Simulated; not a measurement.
Cs2Sb2Pt: from a trial structure to a relaxed crystal

All numbers below come from DFT PBE, scalar-relativistic, plane waves, PAW. Cutoff 420 eV, Γ-centred k mesh, Gaussian smearing, no spin polarisation in the final step.

The start puts Cs2Sb2Pt on the ThCr2Si2 structure type (I4/mmm, No. 139), with Pt in place of Th, Sb in place of Cr, Cs in place of Si, at a guessed volume.

```
CELL_PARAMETERS angstrom
-2.66981 2.66981 7.00494
2.66981 -2.66981 7.00494
2.66981 2.66981 -7.00494
ATOMIC_POSITIONS crystal
Cs 0.62600 0.62600 0.00000
Cs 0.37400 0.37400 0.00000
Sb 0.25000 0.75000 0.50000
Sb 0.75000 0.25000 0.50000
Pt 0.00000 0.00000 0.00000
```

Steps on the 4×4×4 mesh (5 atoms). 12 of 20 steps are shown, and the free energy counts from the last. Trial steps that were taken back and renewals of the plane-wave basis can be among the rows.

```tsv
step	ΔF (meV/atom)	V (Å³/atom)	P (GPa)	largest force component (eV/Å)
1	1120.2	39.94	3.73	2.390
3	886.3	42.31	1.06	0.005
4	797.1	42.89	0.49	0.161
6	589.1	42.77	-0.68	0.093
8	331.2	38.39	-1.41	0.097
10	265.0	34.60	0.15	0.008
11	172.5	34.60	3.19	0.011
13	68.1	36.78	1.56	0.021
15	18.9	38.71	0.62	0.009
17	4.7	39.81	0.36	0.009
18	0.9	40.57	0.15	0.002
20	0.0	41.26	-0.03	0.004
```

A final relaxation ran on a 12×12×12 mesh. The relaxed crystal, I4/mmm (No. 139):

```cif
data_structure
_symmetry_space_group_name_H-M 'I4/mmm'
_symmetry_Int_Tables_number 139
_cell_length_a 4.2203
_cell_length_b 4.2203
_cell_length_c 23.0100
_cell_angle_alpha 90.000
_cell_angle_beta 90.000
_cell_angle_gamma 90.000
_cell_volume 409.82
loop_
_atom_site_label
_atom_site_type_symbol
_atom_site_symmetry_multiplicity
_atom_site_Wyckoff_symbol
_atom_site_fract_x
_atom_site_fract_y
_atom_site_fract_z
_atom_site_occupancy
Cs1 Cs 4 e 0.50000 0.50000 0.08733 1
Sb1 Sb 4 d 0.50000 0.00000 0.25000 1
Pt1 Pt 2 a 0.00000 0.00000 0.00000 1
```

| Quantity | Value |
| --- | --- |
| Volume per atom | 40.98 Å³ |
| Density | 5.71 g/cm³ |
| Energy over the elements | 0.10 eV/atom |
| Gap on the 12×12×12 mesh | 0 eV (a metal) |

Energies over the elements count from the elements' standard structures at the same level, with no empirical corrections.

The final run used a 12×12×12 mesh on its 5-atom cell and 0.10 eV smearing. The k mesh leaves about 4 meV/atom of noise in metals. Spin–orbit coupling is left out.

A structure relaxed within its symmetry needn't be a true minimum.

Cost: 4 runs of about 12 core-minutes in all, on Intel Xeon Platinum 8259CL (Skylake/Cascade Lake) (shared hosts).